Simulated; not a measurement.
A calculation on chalcopyrite CdSnP2 returned lattice constant a 5.830 Å, lattice parameter c 11.447 Å, equilibrium volume per atom 24.32 Å³/atom, bulk modulus 70.4 GPa, band gap 0.49 eV.

Question: Which level of theory produced these numbers?
A) PBEsol-D3(BJ)
B) PBE
C) rVV10
D) r²SCAN-D4

Answer: A, PBEsol-D3(BJ)

The others give: r²SCAN-D4 5.911 Å, 11.557 Å, 25.24 Å³/atom, 67.0 GPa, 0.84 eV; rVV10 6.000 Å, 11.768 Å, 26.48 Å³/atom, 56.5 GPa, 0.05 eV; PBE 5.979 Å, 11.722 Å, 26.19 Å³/atom, 57.1 GPa, 0.25 eV.

Unless a cell is named, each level is at its own relaxed cell (PBE 26.19, PBEsol-D3(BJ) 24.32, r²SCAN-D4 25.24, rVV10 26.48 Å³/atom).

Levels without +SOC have no spin–orbit coupling; where heavier elements are present it shifts gaps, mostly down, and can invert bands. Density-functional gaps are differences of (generalised) Kohn–Sham levels.

Caveats: the relaxation could not lower the start's symmetry, so the cell can be a saddle point above a distorted one (r²SCAN-D4, rVV10, PBE, PBEsol-D3(BJ)). The program's density-functional and Hartree–Fock values are scalar-relativistic unless marked +SOC, with PAW data made under PBE.
